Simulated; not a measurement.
## What each rung costs, and what it gives

Saddle point of CH$_{4}$FNOS, singlet (CH₃NOS ([NH2][C]([O])[SH]) + HF → CH₃NOS ([NH][C]([OH])[SH]) + HF; bonds formed: H1–F7, O5–H6; bonds broken: H1–N2, H6–F7), PBE0-D4/def2-TZVP structure:

```
9
angstrom
H -1.1829 0.4202 0.9749
N -0.1416 0.9142 0.5494
C 0.3951 0.0391 -0.2357
S 1.9050 0.3289 -1.0664
O -0.1833 -1.0999 -0.4326
H -1.0601 -1.0630 0.1526
F -1.9669 -0.4681 1.0366
H 0.3201 1.7969 0.6933
H 1.9145 -0.8684 -1.6723
```

Barriers are electronic and count from the start structure reached by relaxing down the imaginary mode.

Computed with an electronic-structure code (basis: as named in each row); correlated methods freeze the cores. B3LYP uses VWN-RPA correlation. Extrapolation: Hartree–Fock as exp(−7.88 √X), correlation as X^−2.97.

Times are rough, for one single point on 4 threads of a shared host (Arm Neoverse V1).

The estimate by CCSD(T) at an estimated basis limit (MP2 extrapolated from triple and quadruple zeta, plus CCSD(T) − MP2 in triple zeta) is 0.728 eV.

```tsv
method	basis	time (s)	barrier (eV)	method less estimate
HF	STO-3G	under 1	0.832	0.105
PBE-D4	STO-3G	under 1	-0.682	-1.410
SPW92	def2-SVP	under 1	0.213	-0.514
B3LYP-D4	6-31G	under 1	0.680	-0.047
PBE-D4	def2-SVP	under 1	0.488	-0.239
PBE0-D4	def2-SVP	1	0.612	-0.116
SPW92	def2-TZVPP	1	0.276	-0.452
PBE-D4	def2-TZVPP	2	0.547	-0.181
BLYP-D4	def2-TZVPP	2	0.642	-0.085
BHLYP-D4	def2-TZVPP	2	0.814	0.087
B3LYP-D4	def2-TZVPP	2	0.702	-0.026
CAM-B3LYP-D4	def2-TZVPP	2	0.672	-0.055
PBE0-D4	def2-TZVPP	3	0.643	-0.085
r2SCAN-D4	def2-TZVPP	4	0.605	-0.122
wB97M-V	def2-SVP	4	0.657	-0.071
r2SCAN0-D4	def2-TZVPP	4	0.676	-0.051
CCSD(T)	def2-SVP	4	0.793	0.066
B2PLYP	def2-TZVPP	4	0.725	-0.003
PBE-QIDH	def2-TZVPP	5	0.704	-0.023
RPA on PBE	def2-TZVPP	5	0.704	-0.024
wB97X-V	def2-TZVPP	6	0.707	-0.021
B97M-V	def2-TZVPP	7	0.765	0.037
wB97M-V	def2-TZVPP	7	0.708	-0.020
MP2	def2-QZVPP	27	0.711	-0.017
CCSD(T)	def2-TZVPP	130	0.727	-0.001
```

All methods are single points on the PBE0-D4 structures; a negative value means that the method puts the saddle structure below the start.

T1 diagnostic: at most 0.015.

Labels in which every atom is bracketed show which atoms are joined, not bond orders.
